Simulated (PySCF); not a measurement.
Level sweep

Species: tetrahydrothiophene, C4H8S.
Geometry (PBE0-D3(BJ)/def2-SVP, Å), atoms numbered from 1 in this order:
```xyz
13
C4H8S angstrom
C      0.5556   -0.8483   -0.2373
C     -0.8641   -0.5377    0.2188
C     -1.1526    0.8934   -0.2154
S      0.4069    1.8255    0.0225
C      1.4214    0.3139    0.2312
H      0.9232   -1.8077    0.1602
H      0.5852   -0.9131   -1.3379
H     -1.6023   -1.2400   -0.2000
H     -0.9243   -0.6111    1.3176
H     -1.4446    0.9390   -1.2764
H     -1.9486    1.3646    0.3790
H      1.6974    0.2054    1.2919
H      2.3463    0.4170   -0.3543
```

PySCF, dipoles from the SCF density, polarisabilities from static response with core orbitals frozen. One conformer (not necessarily the lowest) at the PBE0-D3(BJ)/def2-SVP geometry, without solvent, vibrations or thermal averaging.

The anisotropy is √(½[(α1 − α2)² + (α2 − α3)² + (α3 − α1)²]).

| level | μ (D) | α (Å³) | anisotropy (Å³) |
| --- | --- | --- | --- |
| LDA/def2-SVPD | 2.181 | 10.37 | 2.16 |
| PBE/def2-SVPD | 2.151 | 10.25 | 2.15 |
| B3LYP/def2-SVPD | 2.132 | 10.00 | 2.07 |
| PBE0/def2-SVPD | 2.190 | 9.89 | 2.06 |
| BHandHLYP/def2-SVPD | 2.172 | 9.69 | 2.00 |
| CAM-B3LYP/def2-SVPD | 2.150 | 9.83 | 1.99 |
| wB97X-D/def2-SVPD | 2.213 | 9.79 | 2.00 |
| LC-wPBE/def2-SVPD | 2.208 | 9.54 | 1.92 |
| HF/def2-SVPD | 2.273 | 9.42 | 1.90 |
| PBE0/6-31G* | 2.233 | 8.22 | 2.04 |
| PBE0/6-31+G* | 2.266 | 9.24 | 1.83 |
| PBE0/def2-SVP | 2.029 | 8.27 | 2.15 |
| PBE0/aug-cc-pVDZ | 2.173 | 10.06 | 2.21 |
| PBE0/def2-TZVP | 2.092 | 9.45 | 2.45 |
| PBE0/def2-TZVPD | 2.129 | 10.08 | 2.17 |

The dipole runs from 2.03 D (PBE0/def2-SVP) to 2.27 D (HF/def2-SVPD). No reference polarisability is at hand; against PBE0 in the largest diffuse basis at hand (def2-TZVPD) the other PBE0 rows deviate by 6-31G* -18%, 6-31+G* -8%, def2-SVP -18%, def2-SVPD -2%, aug-cc-pVDZ 0%, def2-TZVP -6%. In one basis (def2-SVPD) the functionals order the polarisability from HF (lowest) to LDA (highest), a spread of 10%. With PBE0 the polarisability is 8.65 Å³ without diffuse functions (mean of 6-31G*, def2-SVP and def2-TZVP) and 9.82 Å³ with them (mean of 6-31+G*, def2-SVPD, aug-cc-pVDZ and def2-TZVPD).

Cost: 15 timed runs behind this (inputs of 13 atoms) took 11 to 74 s of wall time each (median 44 s), on one thread of Arm Neoverse N1 or Intel Xeon Platinum 8488C. Of these: TDDFT PBE0/6-31+G*, 11 s; TDDFT PBE0/def2-SVP, 18 s; TDDFT PBE0/def2-TZVPD, 44 s; TDDFT PBE0/def2-SVPD, 52 s; TDDFT wB97X-D/def2-SVPD, 60 s; TDDFT LC-wPBE/def2-SVPD, 74 s. This isn't a like-for-like benchmark. The hosts were shared, so the times are rough.
